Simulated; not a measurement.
Job for the program: U-CCSD(T)/cc-pVDZ on C3H6 (SMILES C=CC), a point of a bond scan (R = 1.094 Å).

Input:
```yaml
crystal:
  periodic: [false, false, false]
  atoms:
    - {symbol: C, position_ang: [1.24573912, 0.07050533, -0.34899722]}
    - {symbol: C, position_ang: [0.18042594, -0.14572451, 0.41167874]}
    - {symbol: C, position_ang: [-1.23906638, 0.05241166, -0.01610305]}
    - {symbol: H, position_ang: [1.15026196, 0.41909480, -1.37155514]}
    - {symbol: H, position_ang: [2.25010918, -0.09216646, 0.02031564]}
    - {symbol: H, position_ang: [0.32690939, -0.49504454, 1.43066972]}
    - {symbol: H, position_ang: [-1.74324988, 0.78187671, 0.62448064]}
    - {symbol: H, position_ang: [-1.30037968, 0.40264128, -1.04736228]}
    - {symbol: H, position_ang: [-1.80624305, -0.87955666, 0.06398058]}
basis:
  gaussian:
    orbitals: cc-pVDZ
correlation: {method: ccsd_t, electrons: outside_noble_gas}
scf: {omitted_lower_state_checks: [cluster_reference]}
magnetization: {spin_polarized: true, initial_magnetization: 0}
```

The head of its log:

```
WARN dft: RAYON_NUM_THREADS=2 ignored (pool sized by the plan → 2); use --threads N
Functional definition: HF
these checks for a lower state are left out or cut short: cluster_reference
integrals: 0.07 GiB planned
651 factors; integrals over basis functions are off by at most 1.3e-3 eV
mean field: 0.17 GiB planned
mean field evaluation 1: about -3183.9285 eV, gradient 1.8e1 eV
mean field evaluation 2: about -3184.0642 eV, gradient 1.8e1 eV
mean field evaluation 4: about -3185.9538 eV, gradient 1.7e0 eV
mean field evaluation 8: about -3185.9745 eV, gradient 3.3e-4 eV
mean field evaluation 16: about -3185.9626 eV, gradient 2.5e-1 eV
mean field -3185.97447626 eV, -117.0824024716 hartree, gradient 4.4e-6 eV, S^2 0.000000; 2 other end points of the search recorded, 0 dependent functions left out
3 core orbitals not correlated
reference -3185.97447626 eV, -117.0824024716 hartree; 9, 9 occupied and 60, 60 virtual orbitals, 651 factors
```

Problem. Predict the final total energy.

Solution. -117.5563 hartree (reference determinant -117.0824, T1 diagnostic 0.009).
